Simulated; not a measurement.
Rock-salt YN

The numbers are results of r²SCAN (plane waves, PAW), not measurements.

Run with plane-wave cutoff 600 eV, 14×14×14 k mesh, finite displacements, scalar-relativistic PAW data made under PBE.

Cell (relaxed at this level):

```yaml
crystal:
  lattice:
    - [0.00000, 2.44777, 2.44777]
    - [2.44777, 0.00000, 2.44777]
    - [2.44777, 2.44777, 0.00000]
  atoms:
    - { symbol: Y, position: [0.00000, 0.00000, 0.00000] }
    - { symbol: N, position: [0.50000, 0.50000, 0.50000] }
```

```
Item                               Result
-------------------------------  --------
zone-centre TO phonon frequency  198 cm⁻¹
zone-centre LO phonon frequency  553 cm⁻¹
```

The program is a code for electronic structure.
